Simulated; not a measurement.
Z-matrix (Å, degrees):
```
C
H 1 1.0844
C 1 1.3872 2 119.42
H 3 1.0835 1 122.77 2 0.00
C 1 1.3872 2 119.42 3 180.00
H 5 1.0835 1 122.77 2 0.00
C 3 1.3952 4 118.43 1 180.00
N 7 1.3018 3 114.22 4 -180.00
C 8 1.3018 7 132.82 3 0.00
H 7 1.0855 8 120.41 9 180.00
H 9 1.0855 8 120.41 7 180.00
```
Charge +1, spin multiplicity 2.

These are the program with frozen-core CCSD(T)/cc-pVTZ // PBE0-D3(BJ)/def2-TZVP values and carry that method's errors.

- HF energy: -246.49039 Ha
- MP2 correlation energy: -0.89549 Ha

Task: Estimate the CCSD correlation energy, the (T) correction, the total energy and the T1 diagnostic.

Result: 
```
Property                         Value
-----------------------  -------------
CCSD correlation energy    -0.95129 Ha
(T) correction             -0.05178 Ha
CCSD(T) total energy     -247.49345 Ha
T1 diagnostic                    0.043
```
